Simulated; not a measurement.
The gradient vanishes at this geometry of [H2Si]+.

```xyz
3

Si     0.0189     0.4902     0.0250
H     -1.2865    -0.1965     0.0047
H      1.2675    -0.2937    -0.0297
```
Charge +1, spin multiplicity 2.

Task: A frequency calculation with frozen-core MP2/def2-TZVP, unrestricted follows. What does it show?

Result: Minimum. Harmonic wavenumbers (cm⁻¹): 934, 2268, 2344. At this point <S²> of the reference = 0.76.
